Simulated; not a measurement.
Input (wB97M-V/def2-TZVPD):

Input:
```yaml
crystal:
  periodic: [false, false, false]
  atoms:
    - {symbol: C, position_ang: [0.66635149, -0.08229039, 0.02948477]}
    - {symbol: C, position_ang: [-0.57464739, 0.07096549, -0.02542704]}
    - {symbol: H, position_ang: [1.73846136, -0.21468951, 0.07692356]}
    - {symbol: H, position_ang: [-1.02215701, 1.01799782, -0.36525859]}
    - {symbol: H, position_ang: [-1.26652897, -0.73535889, 0.26398866]}
basis:
  gaussian:
    orbitals: def2-TZVPD
hamiltonian:
  xc: {name: wB97M-V}
total_charge: 1
output: {forces: true}
```

End of the output:

```
mean field: 0.31 GiB planned
mean field evaluation 1: about -2106.1089 eV, gradient 4.7e1 eV
mean field evaluation 2: about -2108.7506 eV, gradient 3.1e1 eV
mean field evaluation 4: about -2110.8510 eV, gradient 1.5e0 eV
mean field evaluation 8: about -2110.8442 eV, gradient 5.0e-2 eV
mean field -2110.84418258 eV, -77.5720929283 hartree, gradient 2.3e-5 eV, S^2 0.000000; 0 other end points of the search recorded, 0 dependent functions left out
the calculation of the forces begins
reference -2110.84421595 eV, -77.5720941545 hartree; 7, 7 occupied and 94, 94 virtual orbitals, 501 factors
Total energy: -2110.84421595 eV, -77.5720941545 hartree
Atom 0 at     0.666351    -0.082290     0.029485 Å, force    -0.114914     0.014191    -0.005085 eV/Å
Atom 1 at    -0.574647     0.070965    -0.025427 Å, force    -0.031804     0.003928    -0.001407 eV/Å
Atom 2 at     1.738461    -0.214690     0.076924 Å, force     0.002469    -0.000305     0.000109 eV/Å
Atom 3 at    -1.022157     1.017998    -0.365259 Å, force     0.070140    -0.023143     0.008300 eV/Å
Atom 4 at    -1.266529    -0.735359     0.263989 Å, force     0.074109     0.005329    -0.001918 eV/Å
Dipole moment:     0.122880    -0.015175     0.005437 e Å
```
